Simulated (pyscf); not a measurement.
Optimised with ωB97X-D3(BJ)/def2-SVP in PySCF.

Q: Estimate by transition-state theory (the high-pressure limit) the rate constant of F–C(F)(O–SiH₃)–O–SiH₃ (SMILES FC(F)(O[SiH3])O[SiH3]) -> H₃Si–O–SiH₃ (SMILES [SiH3]O[SiH3]) + O=C(F)–F (SMILES O=C(F)F) (singlet surface; O–Si, C–O broken, O–Si formed) at 900 K, with ωB97M-D3(BJ)/def2-TZVP energies (ideal gas, 1 atm, RRHO with modes under 100 cm⁻¹ raised to 100, one conformer, R ln 2 for chiral ones without a mode under 150 cm⁻¹; no tunnelling).

A: The electronic barrier is 27.9 kcal/mol and the thermal terms add +0.9, so ΔG‡ = 28.9 kcal/mol. With k_BT/h = 1.88e+13 s⁻¹ and RT = 1.788 kcal/mol, k = 1.8e+06 s⁻¹, a half-life of 3.8e-07 s through this channel alone. Wigner's tunnelling factor for 276i cm⁻¹ would be 1.01. A shift of 1 kcal/mol in the barrier changes k by a factor 1.7. F–C(F)(O–SiH₃)–O–SiH₃ lies 35.2 kcal/mol over its isomer F–CH(F)–O–SiH₂–O–SiH₃ (electronic energy, ωB97M-D3(BJ)). One saddle was located; it need not be the lowest between these sides.
